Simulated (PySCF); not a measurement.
The group X on vinyl-X is varied. All species are isolated molecules in the gas phase. One relaxed conformer stands for each flexible species; it need not be the lowest. Strings in code marks are SMILES.

The S1 excitation (TDA) from two functionals at the same geometries (B3LYP-D3(BJ)/def2-TZVP), both in PySCF: PBE-D3(BJ)/def2-TZVP and TPSSh-D3(BJ)/def2-TZVP. Excitations are Tamm–Dancoff values on a coarser integration grid. The basis has no diffuse functions, so Rydberg states are missing or too high.

```json
[
 {"species": "X = fluoro", "PBE-D3(BJ)/def2-TZVP (eV)": "7.76"},
 {"species": "X = bromo (`C=CBr`)", "PBE-D3(BJ)/def2-TZVP (eV)": "5.66"},
 {"species": "X = acetyl (`CC(=O)C=C` (C–C–C–O torsion 0°))", "PBE-D3(BJ)/def2-TZVP (eV)": "3.20"},
 {"species": "X = carboxy", "PBE-D3(BJ)/def2-TZVP (eV)": "4.12"}
]
```

Question: What does TPSSh-D3(BJ)/def2-TZVP give for each?

Answer: 
- X = fluoro: 8.16
- X = bromo (`C=CBr`): 5.99
- X = acetyl (`CC(=O)C=C` (C–C–C–O torsion 0°)): 3.59
- X = carboxy: 4.59
Over these rows, drawn at random from the members with no instability flagged (it was tested for open shells, ions and some series alone), PBE minus TPSSh-D3(BJ): mean -0.40 eV, from -0.47 eV to -0.33 eV.
